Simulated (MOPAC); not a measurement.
**C2H3NO (Nitrosoethylene) at PM6-D3**

What is the vertical ionisation energy of C2H3NO (Nitrosoethylene) at PM6-D3? 

Program for the calculation: MOPAC 23.2.5.

3 further runs of the same task are left out: 1 that didn't finish, 2 set aside as unsound or not needed.

## (1) The system as given

C2H3NO has 7 atoms, charge 0, and is taken as a singlet. As SMILES, `C=CN=O`. Geometry: optimised at PM6-D3. This is one conformer, not always the lowest.

Bond lengths: C1–C2 1.335 Å, C2–N3 1.463 Å, N3–O4 1.188 Å, C1–H5 1.084 Å, C1–H6 1.087 Å, C2–H7 1.093 Å. Angles: C1–C2–N3 117.5°, C2–N3–O4 117.1°, C1–C2–H7 123.9°, N3–C2–H7 118.6°, C2–C1–H5 122.9°, C2–C1–H6 123.2°, H5–C1–H6 113.9°.

## (2) Vibrational wavenumbers at PM6-D3

Contents of input.mop:

```
PM6-D3 FORCE THERMO(298,398,100) AUX(PRECISION=6) T=10M THREADS=1
frequencies of C2H3NO
C=CN=O
C      0.080090 +1     1.011660 +1    -0.389093 +1
C     -0.097652 +1    -0.088426 +1     0.346646 +1
N      0.126979 +1    -1.378886 +1    -0.304300 +1
O     -0.030021 +1    -2.352466 +1     0.357586 +1
H     -0.061318 +1     2.012028 +1     0.003710 +1
H      0.379286 +1     0.987564 +1    -1.433739 +1
H     -0.398262 +1    -0.078002 +1     1.396933 +1
```

The run is started by

```sh
$ mopac input.mop
```

input.out:

```text
MOPAC v23.2.5
PM6-D3 CALCULATION RESULTS
[...]
           Empirical Formula: C2 H3 N O  =     7 atoms
      MOLECULAR POINT GROUP   :   Cs
[...]
 DIPOLE           X         Y         Z       TOTAL
 POINT-CHG.    -2.717    -0.982    -0.003     2.889
 HYBRID         0.589    -0.868     0.003     1.049
 SUM           -2.127    -1.851    -0.000     2.820
          GRADIENT NORM =   0.04087
[...]
          ZERO POINT ENERGY      28.606 KCAL/MOL
[...]
 FREQUENCY            98.84         C 1 -- C 2         +59.4% (303.3%)      0.0%
[...]
 FREQUENCY           328.29         C 1 -- C 2         +31.3% (201.4%)      0.0%
[...]
 FREQUENCY          1780.68         C 1 -- C 2         +30.3% ( 71.0%)     99.7%
[...]
 FREQUENCY          2705.96         C 1 -- H 6         +44.3% ( 68.5%)     98.9%
[...]
 FREQUENCY          2735.28         C 2 -- H 7         +79.3% ( 90.1%)    100.0%
[...]
 FREQUENCY          2765.50         C 1 -- H 5         +53.2% ( 72.4%)     95.6%
[...]
   TEMP. (K)   PARTITION FUNCTION   H.O.F.    ENTHALPY  HEAT CAPACITY ENTROPY
                                   KCAL/MOL   CAL/MOLE    CAL/K/MOL  CAL/K/MOL
 298.00  VIB.     0.3894D+01                  1023.2490     7.5060     6.1350
         ROT.     0.2495D+05                   888.2803     2.9808    23.1005
         INT.     0.9714D+05                  1911.5293    10.4868    29.2355
         TRA.     0.4166D+27                  1480.4672     4.9680    38.0429
         TOT.                       38.266    3391.9965    15.4548    67.2784
 298.00  VIB.     0.3894D+01                  1023.2490     7.5060     6.1350
         ROT.     0.2495D+05                   888.2803     2.9808    23.1005
[...]
           FORCE CONSTANT IN CARTESIAN COORDINATES (Millidynes/A)
    ATOM   CHEMICAL       X               Y               Z
   NUMBER   SYMBOL  FORCE CONSTANT  FORCE CONSTANT  FORCE CONSTANT
      1       C       13.286470        6.498343        2.104365
      2       C       13.772343        7.378559        1.734311
      3       N       14.174666        5.596236        0.211848
      4       O       14.015576        0.983608        0.027716
      5       H        1.844578        3.031951        0.345979
      6       H        1.901154        2.990875        0.358724
      7       H        1.875709        3.132069        0.362563
[...]
 * JOB ENDED NORMALLY *
[...]
```

Wall time 0.1 s (1 thread of Arm Neoverse V2, shared host).

## (3) The doublet cation: a single-point energy at PM6-D3

Contents of c2h3no.mop:

```
PM6-D3 CHARGE=1 1SCF UHF DISP THREADS=1 AUX(PRECISION=6)
job C2H3NO

C 0.080090 1 1.011660 1 -0.389093 1
C -0.097652 1 -0.088426 1 0.346646 1
N 0.126979 1 -1.378886 1 -0.304300 1
O -0.030021 1 -2.352466 1 0.357586 1
H -0.061318 1 2.012028 1 0.003710 1
H 0.379286 1 0.987564 1 -1.433739 1
H -0.398262 1 -0.078002 1 1.396933 1
```

The run is started by

```sh
$ mopac c2h3no.mop
```

c2h3no.out:

```text
MOPAC v23.2.5
PM6-D3 CALCULATION RESULTS
[...]
           Empirical Formula: C2 H3 N O  =     7 atoms
      MOLECULAR POINT GROUP   :   Cs
[...]
     SCF FIELD WAS ACHIEVED
[...]
                              SUM =        240.49057 KCAL/MOL = FINAL HEAT OF FORMATION
          TOTAL ENERGY            =       -744.84541 EV
          ELECTRONIC ENERGY       =      -2023.78792 EV
          CORE-CORE REPULSION     =       1278.94252 EV
          COSMO AREA              =         93.09 SQUARE ANGSTROMS
          COSMO VOLUME            =         74.74 CUBIC ANGSTROMS
          IONIZATION POTENTIAL    =         17.402610 EV
          ALPHA SOMO LUMO (EV)    =        -17.598 -8.354
          BETA  SOMO LUMO (EV)    =        -17.403 -8.229
          NO. OF ALPHA ELECTRONS  =         11
          NO. OF BETA  ELECTRONS  =         10
          MOLECULAR WEIGHT        =         57.0518         POINT GROUP:  Cs
[...]
                             CARTESIAN COORDINATES
   1    C        0.080090000     1.011660000    -0.389093000
   2    C       -0.097652000    -0.088426000     0.346646000
   3    N        0.126979000    -1.378886000    -0.304300000
   4    O       -0.030021000    -2.352466000     0.357586000
   5    H       -0.061318000     2.012028000     0.003710000
   6    H        0.379286000     0.987564000    -1.433739000
   7    H       -0.398262000    -0.078002000     1.396933000
           Empirical Formula: C2 H3 N O  =     7 atoms
      MOLECULAR POINT GROUP   :   Cs
[...]
              NET ATOMIC CHARGES AND DIPOLE CONTRIBUTIONS
  ATOM NO.   TYPE          CHARGE      No. of ELECS.   s-Pop       p-Pop
    1          C           0.023534        3.9765     1.15382     2.82264
    2          C          -0.240974        4.2410     1.13635     3.10463
    3          N           0.316483        4.6835     1.64360     3.03992
    4          O           0.251150        5.7489     1.91647     3.83238
    5          H           0.209221        0.7908     0.79078
    6          H           0.195191        0.8048     0.80481
    7          H           0.245395        0.7546     0.75460
 DIPOLE           X         Y         Z       TOTAL
 POINT-CHG.     0.019     1.752    -0.247     1.769
 HYBRID        -0.104    -0.421     0.413     0.599
 SUM           -0.086     1.331     0.165     1.344
[...]
                    (S**2)  =    0.832327
[...]
 * JOB ENDED NORMALLY *
[...]
```

Run time: 0.04 s. Hardware: 1 thread of Arm Neoverse V2, shared host.

## (4) Results

At PM6-D3:

```
                                          quantity           value
                  run 2, PM6-D3: heat of formation   38.3 kcal/mol
         run 2, PM6-D3: lowest harmonic wavenumber         99 cm⁻¹
        run 2, PM6-D3: highest harmonic wavenumber       2766 cm⁻¹
                  run 2, PM6-D3: zero-point energy    119.7 kJ/mol
                      doublet cation: total energy    -27.37256 Eh
        doublet cation: HOMO energy (over α and β)       -17.40 eV
        doublet cation: LUMO energy (over α and β)        -8.35 eV
                 doublet cation: dispersion energy    -2.95 kJ/mol
                 doublet cation: heat of formation  240.5 kcal/mol
                              doublet cation: ⟨S²⟩           0.832
vertical ionisation energy (to the doublet cation)        8.769 eV
```

In words: Removing an electron at fixed nuclei costs 8.77 eV (202 kcal/mol). All 15 modes (run 2, PM6-D3) are real, so the shape is a minimum at this level.
